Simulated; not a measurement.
CF$_{4}$, charge -1, doublet, at the geometry of the source list (a state made from the parent by changing its charge; the spin is typed, not shown lowest) (a gas-phase anion, which may not be bound at this level); PBE/3-21G.

The input:
Input:
```yaml
crystal:
  periodic: [false, false, false]
  atoms:
    - {symbol: F, position_ang: [-0.03650000, -1.03070000, -0.81450000]}
    - {symbol: C, position_ang: [0.00000000, 0.00000000, -0.00000000]}
    - {symbol: F, position_ang: [-0.13860000, 1.10930000, -0.69080000]}
    - {symbol: F, position_ang: [-0.97710000, -0.09710000, 0.87340000]}
    - {symbol: F, position_ang: [1.15220000, 0.01840000, 0.63180000]}
basis:
  gaussian:
    orbitals: 3-21G.json
    final_grid: {core_spheres: 4, valence_spheres: 8, degree: 17}
hamiltonian:
  xc: pbe
total_charge: -1
magnetization: {spin_polarized: true, initial_magnetization: 1}
```
The basis file holds 3-21G in the JSON format of the Basis Set Exchange.

Question: Predict the main parts of the log of this run.

Answer: 
```
Functional definition: PBE
538 factors; their error is unknown
mean field evaluation 1: about -11818.3468 eV, gradient 1.2e1 eV
mean field evaluation 2: about -11817.1852 eV, gradient 2.1e1 eV
mean field evaluation 4: about -11818.8053 eV, gradient 3.5e0 eV
mean field evaluation 8: about -11818.8934 eV, gradient 3.1e-1 eV
mean field evaluation 16: about -11818.9002 eV, gradient 2.2e-3 eV
mean field evaluation 32: about -11818.6783 eV, gradient 2.1e-1 eV
mean field -11818.90024993 eV, -434.3365730465 hartree, gradient 6.7e-5 eV, S^2 0.750720; 3 other end points of the search recorded, 0 dependent functions left out
reference -11818.90025672 eV, -434.3365732961 hartree; 22, 21 occupied and 23, 24 virtual orbitals, 538 factors
Total energy: -11818.90025672 eV, -434.3365732961 hartree
```
